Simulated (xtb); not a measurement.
**C2H3Cl2 (SMILES C[C](Cl)Cl) at GFN1-xTB**

What is the vertical doublet–quartet gap of C2H3Cl2 at GFN1-xTB? 

The results are computed with xtb 6.7.1.

4 further runs of the same task are left out: 4 set aside as unsound or not needed.

## (1) The system as given

C2H3Cl2 has 7 atoms, charge 0, and is taken as a doublet. As SMILES, `C[C](Cl)Cl`. The coordinates come from a GFN2-xTB relaxation.

Bond lengths: C1–C2 1.484 Å, C2–Cl3 1.711 Å, C2–Cl4 1.711 Å, C1–H5 1.088 Å, C1–H6 1.096 Å, C1–H7 1.088 Å. Angles: C1–C2–Cl3 118.3°, C1–C2–Cl4 118.3°, Cl3–C2–Cl4 115.4°, C2–C1–H5 109.6°, C2–C1–H6 112.1°, C2–C1–H7 109.5°, H5–C1–H6 108.1°, H5–C1–H7 109.4°, H6–C1–H7 108.1°.

## (2) Energy and forces at GFN1-xTB

Input file input.xyz:

```xyz
7

C     -0.078640     0.701940    -0.109480
C      0.198520    -0.755870    -0.103350
Cl     1.430580    -1.343390     0.928570
Cl    -1.105810    -1.830040    -0.373440
H     -0.698950     0.951250    -0.967660
H     -0.604730     1.025860     0.795490
H      0.859030     1.250240    -0.170130
```

Run with:

```sh
$ xtb input.xyz --grad -u 1 --gfn 1 --parallel 1 | tee run.log
```

The program printed:

```text
* xtb version 6.7.1
[...]
          :  # basis functions                  34          :
[...]
          :  # electrons                        25          :
[...]
          :  Hamiltonian                  GFN1-xTB          :
[...]
          :  net charge                          0          :
          :  unpaired electrons                  1          :
[...]
   *** convergence criteria satisfied after 9 iterations ***
[...]
         ::                     SUMMARY                     ::
         :::::::::::::::::::::::::::::::::::::::::::::::::::::
         :: total energy             -14.284743423105 Eh    ::
         :: gradient norm              0.008797933014 Eh/a0 ::
         :: HOMO-LUMO gap              3.939603539072 eV    ::
         ::.................................................::
         :: SCC energy               -14.367922819398 Eh    ::
         :: -> electrostatic           0.003004433317 Eh    ::
         :: repulsion energy           0.085599887980 Eh    ::
         :: dispersion energy         -0.002420491687 Eh    ::
         :: halogen bond corr.         0.000000000000 Eh    ::
         :: add. restraining           0.000000000000 Eh    ::
         :: total charge               0.000000000000 e     ::
         :::::::::::::::::::::::::::::::::::::::::::::::::::::
[...]
        13        1.0000           -0.3439897              -9.3604 (HOMO)
        14                         -0.1992120              -5.4208 (LUMO)
[...]
     #   Z sym  total        # sym  WBO       # sym  WBO       # sym  WBO
 ---------------------------------------------------------------------------
     1   6 C    3.996 --     2 C    1.060     5 H    0.976     7 H    0.976
                             6 H    0.954
     2   6 C    3.388 --     3 Cl   1.142     4 Cl   1.142     1 C    1.060
     3  17 Cl   1.251 --     2 C    1.142
     4  17 Cl   1.251 --     2 C    1.142
     5   1 H    1.013 --     1 C    0.976
     6   1 H    1.004 --     1 C    0.954
     7   1 H    1.013 --     1 C    0.976
 ---------------------------------------------------------------------------
[...]
          | TOTAL ENERGY              -14.284743423105 Eh   |
          | GRADIENT NORM               0.008797933014 Eh/α |
          | HOMO-LUMO GAP               3.939603539072 eV   |
           -------------------------------------------------
[...]
```

Standard error:

```text
normal termination of xtb
```

It took 0.044 s on 1 thread of Intel Xeon Platinum 8488C (Sapphire Rapids), shared host.

## (3) The quartet, same level

Input file in.coord:

```
$coord angs
    -0.0786400     0.7019400    -0.1094800  C
     0.1985200    -0.7558700    -0.1033500  C
     1.4305800    -1.3433900     0.9285700  Cl
    -1.1058100    -1.8300400    -0.3734400  Cl
    -0.6989500     0.9512500    -0.9676600  H
    -0.6047300     1.0258600     0.7954900  H
     0.8590300     1.2502400    -0.1701300  H
$end
```

Run with:

```sh
$ xtb in.coord --gfn 1 -u 3 --grad > out.txt
```

The program printed:

```text
* xtb version 6.7.1
[...]
          :  # basis functions                  34          :
[...]
          :  # electrons                        25          :
[...]
          :  Hamiltonian                  GFN1-xTB          :
[...]
          :  net charge                          0          :
          :  unpaired electrons                  3          :
[...]
   *** convergence criteria satisfied after 9 iterations ***
[...]
         ::                     SUMMARY                     ::
         :::::::::::::::::::::::::::::::::::::::::::::::::::::
         :: total energy             -14.019759280574 Eh    ::
         :: gradient norm              0.123092611775 Eh/a0 ::
         :: HOMO-LUMO gap              0.995969271965 eV    ::
         ::.................................................::
         :: SCC energy               -14.102938676867 Eh    ::
         :: -> electrostatic           0.001959841315 Eh    ::
         :: repulsion energy           0.085599887980 Eh    ::
         :: dispersion energy         -0.002420491687 Eh    ::
         :: halogen bond corr.         0.000000000000 Eh    ::
         :: add. restraining           0.000000000000 Eh    ::
         :: total charge              -0.000000000000 e     ::
         :::::::::::::::::::::::::::::::::::::::::::::::::::::
[...]
        14        1.0000           -0.1682312              -4.5778 (HOMO)
        15                         -0.1316300              -3.5818 (LUMO)
[...]
     #   Z sym  total        # sym  WBO       # sym  WBO       # sym  WBO
 ---------------------------------------------------------------------------
     1   6 C    3.981 --     2 C    1.036     5 H    0.977     7 H    0.977
                             6 H    0.956
     2   6 C    3.185 --     3 Cl   1.050     4 Cl   1.050     1 C    1.036
     3  17 Cl   1.658 --     2 C    1.050     4 Cl   0.561
     4  17 Cl   1.657 --     2 C    1.050     3 Cl   0.561
     5   1 H    1.014 --     1 C    0.977
     6   1 H    1.006 --     1 C    0.956
     7   1 H    1.014 --     1 C    0.977
 ---------------------------------------------------------------------------
[...]
          | TOTAL ENERGY              -14.019759280574 Eh   |
          | GRADIENT NORM               0.123092611775 Eh/α |
          | HOMO-LUMO GAP               0.995969271965 eV   |
           -------------------------------------------------
[...]
```

Standard error:

```text
normal termination of xtb
```

It took 0.039 s on 1 thread of Intel Xeon Platinum 8488C (Sapphire Rapids), shared host.

## (4) Results

Level: GFN1-xTB.

```
                                        quantity         value
                           doublet: total energy  -14.28474 Eh
                          doublet: dipole moment        1.65 D
            doublet: HOMO energy (partly filled)      -9.36 eV
                            doublet: LUMO energy      -5.42 eV
                      doublet: dispersion energy  -6.36 kJ/mol
               doublet: largest force on an atom    0.387 eV/Å
                           quartet: total energy  -14.01976 Eh
                          quartet: dipole moment        1.49 D
            quartet: HOMO energy (partly filled)      -4.58 eV
                            quartet: LUMO energy      -3.58 eV
                      quartet: dispersion energy  -6.36 kJ/mol
               quartet: largest force on an atom    3.913 eV/Å
vertical energy of the quartet above the doublet      7.211 eV
```

In words: The method runs without spin polarisation, so open shells lack the exchange term that lowers high spin: such gaps come out too high and can have the wrong sign. The largest force (doublet) is 0.39 eV/Å: the shape isn't a stationary point for this species at this level. At this shape the quartet lies 7.21 eV (166 kcal/mol) above the doublet. Mulliken charges (quartet) run from -0.09 on C1 to +0.03 on H6.
